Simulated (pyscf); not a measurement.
This saddle point was located with ωB97X-D3(BJ)/def2-SVP in PySCF.

```xyz
10

O     -0.2130     0.1006     1.9374
Hf    -1.4066    -0.0943     0.5199
O     -2.1416    -1.8959     0.3055
O     -2.6223     1.4170     0.2558
H     -2.3042    -2.7952     0.5890
H     -3.0376     2.2399     0.5128
N      0.5920     0.1795    -0.3955
H      0.5723     0.1971     0.9155
H      0.8979     1.0520    -0.8229
H      1.1327    -0.5840    -0.7982
```
Charge 0, spin multiplicity 1.

Surface: singlet, charge 0. Lowest wavenumbers (cm⁻¹): 1519i, 94, 119, 165, 166.

Question: Which two sides does it connect, and which bonds change?

Answer: `[O]=[Hf]([OH])[OH]` + `[NH3]` ⇌ `[NH2][Hf]([OH])([OH])[OH]`, an addition across a multiple bond or ene-type step read from left to right: H–N broken and H–O, Hf–N formed. At ωB97M-D3(BJ)/def2-TZVP it lies -1.09 eV from the left side and +1.65 eV from the right (each side as separated species at their lowest minima found). On the reactant side the descent ends in an adduct with a Hf–N contact, 1.91 eV under the separated species and 0.69 eV under the saddle at ωB97X-D3(BJ)/def2-TZVP. At ωB97M-D3(BJ) the saddle lies under the separated reactants, which points to a path from their complex (located at ωB97X-D3(BJ) alone). What is counted as formed (Hf–N) is already present as a longer contact in the reactant adduct; forming that adduct is a step of its own. At the saddle there is also a short H–Hf contact that neither side keeps. At ωB97X-D3(BJ)/def2-TZVP the barrier from the zero used here is -1.23 eV. One saddle was located; it need not be the lowest between these sides. Elements past Kr carry the def2 core potentials, without spin-orbit coupling.
